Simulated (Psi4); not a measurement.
**M06-L/cc-pVQZ (density fitting, sweep point 3) run of C2H5N (aziridine)**

Aim: the energy change on altering one bond length of C2H5N (aziridine) at M06-L/cc-pVQZ (density fitting, sweep point 3), from 2 runs. The job is set up through a Python script.

The calculation is run with Psi4 1.11.

## 1. Starting point

The species is C2H5N (8 atoms), typed as a singlet with charge 0. SMILES: `C1CN1`. The coordinates come from a PBE0-D4/def2-TZVP relaxation.

Bond lengths: C1–C2 1.474 Å, C1–N3 1.458 Å, C2–N3 1.458 Å, C1–H4 1.085 Å, C1–H5 1.084 Å, C2–H6 1.084 Å, C2–H7 1.085 Å, N3–H8 1.013 Å. Some angles: C1–C2–N3 59.6°, C2–C1–N3 59.6°, C1–N3–C2 60.7°, C1–C2–H6 119.8°, C1–C2–H7 117.8°, N3–C2–H6 114.9°, N3–C2–H7 118.8°, C2–C1–H4 117.8°, C2–C1–H5 119.8°, N3–C1–H4 118.8°.

## 2. The energy at M06-L/cc-pVQZ (density fitting, sweep point 3)

The input, calc.py:

```python
import psi4

psi4.set_memory(1600000000)
psi4.set_num_threads(1)
psi4.core.set_output_file('c2h5n.out', False)

geom = psi4.geometry("""
0 1
C     -0.441950     0.372860    -0.526630
C      0.701820     0.041300     0.342680
N     -0.646410    -0.379240     0.705850
H     -0.523890    -0.146250    -1.476300
H     -0.850360     1.377350    -0.521460
H      1.130680     0.803020     0.984310
H      1.406100    -0.705720    -0.009460
H     -0.775990    -1.363310     0.501020
units angstrom
symmetry c1
""")

psi4.set_options(dict(puream=True, scf_type='df', dft_radial_points=99, dft_spherical_points=590))

energy_value = psi4.energy('m06-l/cc-pVQZ')
print(f'm06-l/cc-pVQZ energy: {energy_value:.10f} Eh')
```

Run with:

```
$ python calc.py
```

c2h5n.out:

```text
=> Loading Basis Set <=

    Name: CC-PVQZ
    Role: ORBITAL
    Keyword: BASIS

         ---------------------------------------------------------
                                   SCF
                              RKS Reference
                        1 Threads,   1525 MiB Core
         ---------------------------------------------------------

  ==> Geometry <==

    Molecular point group: c1
    Full point group: C1

    Geometry (in Angstrom), charge = 0, multiplicity = 1:

       Center              X                  Y                   Z               Mass
    ------------   -----------------  -----------------  -----------------  -----------------
         C           -0.313152622386     0.381590709968    -0.692762217186    12.000000000000
         C            0.830617377614     0.050030709968     0.176547782814    12.000000000000
         N           -0.517612622386    -0.370509290032     0.539717782814    14.003074004430
[... 4 lines of this table left out ...]
         H           -0.647192622386    -1.354579290032     0.334887782814     1.007825032230

  Running in c1 symmetry.

  Rotational constants: A =      0.77612  B =      0.71500  C =      0.45512 [cm^-1]
  Rotational constants: A =  23267.47811  B =  21435.12506  C =  13644.12993 [MHz]
  Nuclear repulsion =   76.577779518895539

[... 72 lines left out ...]
    Weights Tolerance      =       1.00E-15
[... 56 lines left out ...]
   @DF-RKS iter SAD:  -133.55088845943527   -1.33551e+02   0.00000e+00
[... 1 line left out ...]
   @DF-RKS iter   2:  -133.11349700501634    4.81126e-01   4.28180e-03 DIIS/ADIIS
[... 1 line left out ...]
   @DF-RKS iter   4:  -133.96553191430169   -3.84000e-03   3.27420e-04 DIIS/ADIIS
[... 1 line left out ...]
   @DF-RKS iter   6:  -133.96983427703378   -3.77052e-04   2.21216e-05 DIIS
[... 1 line left out ...]
   @DF-RKS iter   8:  -133.96985264774577   -1.17226e-06   1.70930e-06 DIIS
[... 1 line left out ...]
  Energy and wave function converged.
[... 23 lines left out ...]

    Final Occupation by Irrep:
              A
    DOCC [    12 ]
    NA   [    12 ]
    NB   [    12 ]

  @DF-RKS Final Energy:  -133.96985274402505

   => Energetics <=

    Nuclear Repulsion Energy =             76.5777795188955395
    One-Electron Energy =                -331.1707567412526032
    Two-Electron Energy =                 140.2917941729896825
    DFT Exchange-Correlation Energy =     -19.6686696946576518
    Empirical Dispersion Energy =           0.0000000000000000
    VV10 Nonlocal Energy =                  0.0000000000000000
    Total Energy =                       -133.9698527440250473

Computation Completed

Properties will be evaluated at   0.000000,   0.000000,   0.000000 [a0]

Properties computed using the SCF density matrix

 Multipole Moments:

 ------------------------------------------------------------------------------------
     Multipole            Electronic (a.u.)      Nuclear  (a.u.)        Total (a.u.)
 ------------------------------------------------------------------------------------

 L = 1.  Multiply by 2.5417464519 to convert [e a0] to [Debye]
 Dipole X            :         -0.6829232            0.9675909            0.2846677
 Dipole Y            :         -0.2614157            0.0092730           -0.2521427
 Dipole Z            :          0.7988323           -1.2695430           -0.4707107
 Magnitude           :                                                    0.6051282

 ------------------------------------------------------------------------------------

	total time  =        292 seconds =       4.87 minutes
```

Standard output:

```text
m06-l/cc-pVQZ energy: -133.9698527440 Eh
```

Wall time 4.9 min (1 thread of Intel Xeon Platinum 8488C (Sapphire Rapids), shared host); peak memory 1.3 GiB.

## 3. The distorted shape at the same level

The input, run.py:

```python
import psi4

psi4.set_memory(1600000000)
psi4.set_num_threads(1)
psi4.set_output_file('run.log', False)

geom = psi4.geometry("""
0 1
C     -0.656367    -0.007976    -0.847425
C      0.487403    -0.339536     0.021885
N     -0.860827    -0.760076     0.385055
H     -0.738307    -0.527086    -1.797095
H     -1.064777     0.996514    -0.842255
H      1.130680     0.803020     0.984310
H      1.191683    -1.086556    -0.330255
H     -0.990407    -1.744146     0.180225
symmetry c1
""")

options = {'basis': 'cc-pVQZ', 'reference': 'rks', 'puream': True, 'scf_type': 'df', 'dft_radial_points': 99, 'dft_spherical_points': 590}
psi4.set_options(options)

e_tot, wfn = psi4.energy('m06-l', return_wfn=True)
print('E =', round(e_tot, 9))
for k, v in sorted(psi4.core.scalar_variables().items()):
    print(f'{k:45s} {v:18.10f}')
```

Run with:

```
$ python run.py
```

run.log, cut to the lines that bear on the results:

```text
[...]
   @DF-RKS iter   1:  -133.44340706317189   -1.46414e-02   2.93040e-03 DIIS/ADIIS
[...]
   @DF-RKS iter   9:  -133.89333492830960   -2.12416e-06   1.46278e-06 DIIS
[...]
  @DF-RKS Final Energy:  -133.89333501671041
   => Energetics <=
    Nuclear Repulsion Energy =             74.9281094831742394
    One-Electron Energy =                -327.7508066742024084
    Two-Electron Energy =                 138.4547279508743429
    DFT Exchange-Correlation Energy =     -19.5253657765565727
    Empirical Dispersion Energy =           0.0000000000000000
    VV10 Nonlocal Energy =                  0.0000000000000000
    Total Energy =                       -133.8933350167104095
[...]
 Multipole Moments:
 ------------------------------------------------------------------------------------
     Multipole            Electronic (a.u.)      Nuclear  (a.u.)        Total (a.u.)
 ------------------------------------------------------------------------------------
 L = 1.  Multiply by 2.5417464519 to convert [e a0] to [Debye]
 Dipole X            :         -1.0551576            1.1450819            0.0899243
 Dipole Y            :         -0.7498716            0.3245230           -0.4253487
 Dipole Z            :          0.4031854           -1.0039940           -0.6008086
 Magnitude           :                                                    0.7416056
[...]
```

Standard output:

```text
E = -133.893335017
CURRENT ENERGY                                   -133.8933350167
CURRENT REFERENCE ENERGY                         -133.8933350167
DD SOLVATION ENERGY                                 0.0000000000
DFT FUNCTIONAL TOTAL ENERGY                      -133.8933350167
DFT TOTAL ENERGY                                 -133.8933350167
DFT VV10 ENERGY                                     0.0000000000
DFT XC ENERGY                                     -19.5253657766
GRID ELECTRONS ALPHA                               11.9999996155
GRID ELECTRONS BETA                                11.9999996155
GRID ELECTRONS TOTAL                               23.9999992309
NUCLEAR REPULSION ENERGY                           74.9281094832
ONE-ELECTRON ENERGY                              -327.7508066742
PCM POLARIZATION ENERGY                             0.0000000000
PE ENERGY                                           0.0000000000
SCF ITERATION ENERGY                             -133.8933350167
SCF ITERATIONS                                     10.0000000000
SCF TOTAL ENERGY                                 -133.8933350167
TWO-ELECTRON ENERGY                               138.4547279509
XC GRID RADIAL POINTS                              99.0000000000
XC GRID SPHERICAL POINTS                          590.0000000000
XC GRID TOTAL POINTS                           444737.0000000000
```

Run time: 4.8 min. Hardware: 1 thread of Intel Xeon Platinum 8488C (Sapphire Rapids), shared host; peak memory 1.4 GiB.

## 4. Summary of results

At M06-L/cc-pVQZ (density fitting, sweep point 3):

| quantity | value |
| --- | --- |
| first shape: total energy | -133.96985 Eh |
| first shape: dipole moment | 1.54 D |
| first shape: HOMO energy | -5.99 eV |
| first shape: LUMO energy | 0.78 eV |
| first shape: HOMO–LUMO gap | 6.76 eV |
| distorted shape: total energy | -133.89334 Eh |
| distorted shape: dipole moment | 1.88 D |
| distorted shape: HOMO energy | -6.13 eV |
| distorted shape: LUMO energy | -0.79 eV |
| distorted shape: HOMO–LUMO gap | 5.35 eV |
| energy change with the C2–H6 bond stretched from 1.084 to 1.626 Å | 2.082 eV |

What this shows: One bond (distorted shape) is far stretched, which a spin-restricted single reference describes badly; a broken-symmetry solution may lie lower. With the C2–H6 bond stretched from 1.084 to 1.626 Å the energy rises by 2.08 eV (201 kJ/mol). The first shape isn't relaxed at this level, so the change isn't measured from a minimum. A restricted reference can't describe the breaking bond well at this length.
